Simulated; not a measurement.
Job for the program: R-wB97M-V/def2-TZVPPD on CH2F2 (SMILES FCF) with ghost functions, monomers drawn apart or pushed together. Files ending in .json are basis or fitting sets from the Basis Set Exchange.

Input:
```yaml
crystal:
  periodic: [false, false, false]
  atoms:
    - {symbol: F, position_ang: [0.73325156, -0.64480383, 6.09768373]}
    - {symbol: C, position_ang: [1.62610687, -1.67284647, 6.17774014]}
    - {symbol: F, position_ang: [2.82715667, -1.23646234, 5.70944982]}
    - {symbol: H, position_ang: [1.27670337, -2.48722259, 5.54194910]}
    - {symbol: H, position_ang: [1.73848183, -1.95411030, 7.22586345]}
basis:
  gaussian:
    orbitals: def2-TZVPPD.json
    ghost_atoms:
      - {symbol: Ge, position_ang: [-0.70010531, 0.53473121, 0.34687054]}
      - {symbol: H, position_ang: [-0.86038231, 0.61855786, -1.18009865]}
      - {symbol: H, position_ang: [-0.37538836, -0.91919667, 0.72698455]}
      - {symbol: H, position_ang: [-2.01310343, 0.95637223, 1.01988008]}
      - {symbol: H, position_ang: [0.44308819, 1.45176820, 0.79628322]}
hamiltonian:
  xc: {name: wB97M-V}
scf: {lower_state_search: off}
```

Q: Predict the final total energy.

A: -239.0254 hartree.

Q: How many basis functions does it have, and what does it roughly cost on one machine?

A: 273 functions; about 11 core-seconds (a rough figure).
